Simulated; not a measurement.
A run for the program: R-B3LYP/def2-TZVPPD on C2H6O (SMILES COC) with ghost functions, monomers drawn apart or pushed together. Files ending in .json are basis or fitting sets from the Basis Set Exchange.

Input:
```yaml
crystal:
  periodic: [false, false, false]
  atoms:
    - {symbol: C, position_ang: [0.31744950, -0.92825782, 4.36344408]}
    - {symbol: O, position_ang: [-0.25978031, -0.03572815, 3.40344255]}
    - {symbol: C, position_ang: [-1.06116926, 1.00667759, 3.97152115]}
    - {symbol: H, position_ang: [-0.47605954, -1.42013919, 4.92935297]}
    - {symbol: H, position_ang: [0.96827854, -0.36887969, 5.03826060]}
    - {symbol: H, position_ang: [0.89235739, -1.66026959, 3.80503576]}
    - {symbol: H, position_ang: [-1.89434040, 0.56913514, 4.52419735]}
    - {symbol: H, position_ang: [-1.43740009, 1.60838168, 3.14907386]}
    - {symbol: H, position_ang: [-0.44828699, 1.62168618, 4.63274014]}
basis:
  gaussian:
    orbitals: def2-TZVPPD.json
    ghost_atoms:
      - {symbol: Al, position_ang: [0.07526809, -0.21232265, 0.65208523]}
      - {symbol: H, position_ang: [-1.44492903, -0.37966063, 0.19925407]}
      - {symbol: H, position_ang: [0.73711429, 1.20981120, 0.36304700]}
      - {symbol: H, position_ang: [1.01513339, -1.50009040, 0.62713314]}
hamiltonian:
  xc: {name: B3LYP}
scf: {lower_state_search: off}
```

Program output:

```
WARN dft: RAYON_NUM_THREADS=1 ignored (pool sized by the plan → 1); use --threads N
Functional definition: B3LYP
these checks for a lower state are left out or cut short: stability, starts, cluster_reference, orbital_swaps, neighbouring_geometries, increment
integrals: 0.26 GiB planned
1339 factors; their error is unknown
mean field: 1.47 GiB planned
mean field evaluation 1: about -4213.9349 eV, gradient 5.4e1 eV
mean field evaluation 2: about -4208.6081 eV, gradient 7.4e1 eV
mean field evaluation 4: about -4220.3819 eV, gradient 3.5e0 eV
mean field evaluation 8: about -4220.3845 eV, gradient 4.7e-2 eV
mean field evaluation 16: about -4220.3846 eV, gradient 2.5e-6 eV
mean field -4220.38455263 eV, -155.0962716299 hartree, gradient 3.7e-6 eV, S^2 0.000000; 0 other end points of the search recorded, 0 dependent functions left out
reference -4220.38481144 eV, -155.0962811407 hartree; 13, 13 occupied and 302, 302 virtual orbitals, 1339 factors
Total energy: -4220.38481144 eV, -155.0962811407 hartree
Checks for a lower state left out: stability, starts, cluster_reference, orbital_swaps, neighbouring_geometries, increment
```

The calculation finished and met its thresholds.

Cost: about 5 core-seconds (a rough figure).
